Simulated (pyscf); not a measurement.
**Routes from H₂B–NH₂ + water (H₂O)**

Candidate steps break at most two bonds and form at most two. Each was searched with GFN2-xTB (tblite) first. Single points on ωB97X-D3(BJ)/def2-SVP structures (PySCF, gas phase). Correlated levels are frozen-core, on RHF or UHF. ΔMP2 is the change of the MP2 total energy from the triple- to the quadruple-zeta basis. Energies: CCSD(T)/def2-TZVPP + ΔMP2(QZVPP), kJ/mol, from the separated reactants, singlet surface.

```json
[
 {"products": "H₂B–OH + NH₃", "type": "four-centre exchange", "ΔE‡": "57.9", "ΔE": "+2.8", "ΔG‡ 298 K": "98.9", "ΔG‡ 900 K": "188.6", "ν‡ (cm⁻¹)": "1234i"},
 {"products": "H₂B–NH₂ + H₂O", "type": "four-centre exchange", "ΔE‡": "348.1", "ΔE": "0.0", "ΔG‡ 298 K": "370.7", "ΔG‡ 900 K": "442.5", "ν‡ (cm⁻¹)": "2780i"}
]
```

Row 1: On the product side the descent ends in an adduct with a B–N contact, 55.0 kJ/mol under the separated species and 103.4 kJ/mol under the saddle at ωB97X-D3(BJ)/def2-TZVP. 

Plain bond fissions and candidates not yet searched are not listed, and one of them may be faster. Each barrier is that of the saddle found; lower ones may exist. The CCSD(T) − MP2 part came from the unnamed code, without density fitting, on the same reference.
